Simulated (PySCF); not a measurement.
A series of substituents X on one scaffold: ethyl-X. Gas-phase values, no solvent. One relaxed conformer stands for each flexible species; it need not be the lowest. Strings in code marks are SMILES.

Computed with B3LYP-D3(BJ)/def2-TZVP in PySCF. B3LYP has the VWN-RPA correlation part, as in Gaussian. Delta-SCF ions had no search for a lower state. 

A: X = carbamoyl (`CCC(N)=O` (C–C–C–O torsion 25°))
B: X = isocyano (`[C-]#[N+]CC`)
C: X = H (`CC`)
D: X = germyl
E: X = bromo (`CCBr`)
F: X = carboxy (`C(O)(CC)=O` (C–C–C–O torsion 0°, O–C–O–H torsion 0°))

**Question.** Pick the species with the lowest HOMO.

**Answer.** C (-9.41 eV); next is B (-8.36 eV).
